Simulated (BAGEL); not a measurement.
# BH2O (SMILES B[O]) at UHF/3-21G (density fitting with qzvpp-jkfit)

Aim: the vertical doublet–quartet gap of BH2O at UHF/3-21G (density fitting with qzvpp-jkfit), from 2 runs. 

The results are computed with BAGEL 1.2.2.

## Step 1: The structure to begin with

BH2O has 4 atoms, charge 0, and is taken as a doublet. As SMILES, `B[O]`. Geometry: relaxed at PBE0-D4/def2-TZVP.

Bond lengths: B1–O2 1.281 Å, B1–H3 1.211 Å, B1–H4 1.211 Å. Angles: O2–B1–H3 119.9°, O2–B1–H4 119.9°, H3–B1–H4 120.2°.

## Step 2: The energy at UHF/3-21G (density fitting with qzvpp-jkfit)

job.json

```json
{ "bagel": [

{
  "title": "molecule",
  "basis": "3-21g",
  "df_basis": "qzvpp-jkfit",
  "angstrom": true,
  "geometry": [
    { "atom": "B", "xyz": [   -0.001100,   -0.010300,   -0.015100 ] },
    { "atom": "O", "xyz": [    1.025300,   -0.340800,    0.676900 ] },
    { "atom": "H", "xyz": [   -1.052600,   -0.587700,    0.151600 ] },
    { "atom": "H", "xyz": [    0.083900,    0.878500,   -0.833600 ] }
  ]
},
{ "title": "uhf", "nopen": 1 },
{ "title": "print", "file": "orbitals.molden", "orbitals": true }

]}
```

The run is started by

```bash
BAGEL_NUM_THREADS=1 BAGEL job.json > job.out
```

What it wrote:

```text
* using 1 threads per process

  ===============================================================
  ===============================================================

  *** Geometry ***

  { "atom" : "B", "xyz" : [     -0.002079,     -0.019464,     -0.028535 ] },
  { "atom" : "O", "xyz" : [      1.937536,     -0.644019,      1.279156 ] },
  { "atom" : "H", "xyz" : [     -1.989126,     -1.110592,      0.286482 ] },
  { "atom" : "H", "xyz" : [      0.158548,      1.660124,     -1.575276 ] },

  Number of auxiliary basis functions:      188

  Since a DF basis is specified, we compute 2- and 3-index integrals:
    o Being stored without compression. Storage requirement is 0.001 GB

  Number of basis functions:       22
  Number of electrons      :       15

    * METHOD: MOLECULE                             0.02

  *** Open-shell HF ***

  === Nuclear Repulsion ===
    25.0661859151

      * DIIS with orbital gradients will be used.

  === UHF iteration (3-21g) ===
      0        -99.89903987          0.13061103           0.00
      1        -99.95608655          0.13593659           0.00
      2       -100.01750059          0.11023575           0.00
      3       -100.12463368          0.01347737           0.00
      4       -100.13729713          0.00767757           0.00
      5       -100.14182763          0.00274033           0.00
      6       -100.14208486          0.00108183           0.00
      7       -100.14220696          0.00020891           0.00
      8       -100.14222335          0.00006165           0.00
      9       -100.14223194          0.00002825           0.00
     10       -100.14223284          0.00000252           0.00
     11       -100.14223288          0.00000135           0.00
     12       -100.14223289          0.00000121           0.00
     13       -100.14223290          0.00000045           0.00
     14       -100.14223290          0.00000013           0.00
     15       -100.14223290          0.00000006           0.00
     16       -100.14223290          0.00000002           0.00
     17       -100.14223290          0.00000001           0.00
     18       -100.14223290          0.00000001           0.00
    * SCF iteration converged.

    * S^2 (UHF) is 0.7690

    * Permanent dipole moment:
           (    0.313984,    -0.101023,     0.211611) a.u.

    * METHOD: UHF                                  0.05

    * METHOD: PRINT                                0.00

  ===============================================================
```

It took 0.36 s on 1 thread of Intel Xeon 6975P-C (Granite Rapids), shared host; peak memory 0.078 GiB.

## Step 3: The quartet at the same level

calc.json

```json
{ "bagel" : [

{
  "title" : "molecule",
  "basis" : "3-21g",
  "df_basis" : "qzvpp-jkfit",
  "angstrom" : "true",
  "geometry" : [
    { "atom" : "B", "xyz" : [      -0.001100,      -0.010300,      -0.015100 ] },
    { "atom" : "O", "xyz" : [       1.025300,      -0.340800,       0.676900 ] },
    { "atom" : "H", "xyz" : [      -1.052600,      -0.587700,       0.151600 ] },
    { "atom" : "H", "xyz" : [       0.083900,       0.878500,      -0.833600 ] }
  ]
},

{
  "title" : "uhf",
  "nopen" : 3
},

{
  "title" : "print",
  "file" : "orbitals.molden",
  "orbitals" : "true"
}

]}
```

The run is started by

```bash
BAGEL_NUM_THREADS=1 BAGEL calc.json > calc.out
```

What it wrote:

```text
* using 1 threads per process

  ===============================================================
  ===============================================================

  *** Geometry ***

  { "atom" : "B", "xyz" : [     -0.002079,     -0.019464,     -0.028535 ] },
  { "atom" : "O", "xyz" : [      1.937536,     -0.644019,      1.279156 ] },
  { "atom" : "H", "xyz" : [     -1.989126,     -1.110592,      0.286482 ] },
  { "atom" : "H", "xyz" : [      0.158548,      1.660124,     -1.575276 ] },

  Number of auxiliary basis functions:      188

  Since a DF basis is specified, we compute 2- and 3-index integrals:
    o Being stored without compression. Storage requirement is 0.001 GB

  Number of basis functions:       22
  Number of electrons      :       15

    * METHOD: MOLECULE                             0.02

  *** Open-shell HF ***

  === Nuclear Repulsion ===
    25.0661859151

      * DIIS with orbital gradients will be used.

  === UHF iteration (3-21g) ===
      0        -99.86299169          0.04091066           0.00
      1        -99.89394686          0.01479590           0.00
      2        -99.89910695          0.00684128           0.00
      3        -99.90080594          0.00447872           0.00
      4        -99.90250385          0.00333057           0.00
      5        -99.90492958          0.00075130           0.00
      6        -99.90514977          0.00044587           0.00
      7        -99.90518130          0.00010898           0.00
      8        -99.90518685          0.00004281           0.00
      9        -99.90518943          0.00001319           0.00
     10        -99.90518957          0.00000242           0.00
     11        -99.90518958          0.00000093           0.00
     12        -99.90518958          0.00000042           0.00
     13        -99.90518958          0.00000009           0.00
     14        -99.90518958          0.00000005           0.00
     15        -99.90518958          0.00000003           0.00
     16        -99.90518958          0.00000002           0.00
     17        -99.90518958          0.00000001           0.00
    * SCF iteration converged.

    * S^2 (UHF) is 3.7714

    * Permanent dipole moment:
           (   -0.329190,     0.105935,    -0.221876) a.u.

    * METHOD: UHF                                  0.05

    * METHOD: PRINT                                0.00

  ===============================================================
```

Wall time 0.38 s (1 thread of Intel Xeon 6975P-C (Granite Rapids), shared host); peak memory 0.078 GiB.

## Step 4: Results

At UHF/3-21G (density fitting with qzvpp-jkfit):

| quantity | value |
| --- | --- |
| doublet: total energy | -100.14223 Eh |
| doublet: dipole moment | 1.00 D |
| doublet: ⟨S²⟩ | 0.769 |
| quartet: total energy | -99.90519 Eh |
| quartet: dipole moment | 1.04 D |
| quartet: ⟨S²⟩ | 3.771 |
| vertical energy of the quartet above the doublet | 6.450 eV |

At this shape the quartet lies 6.45 eV (149 kcal/mol) above the doublet.
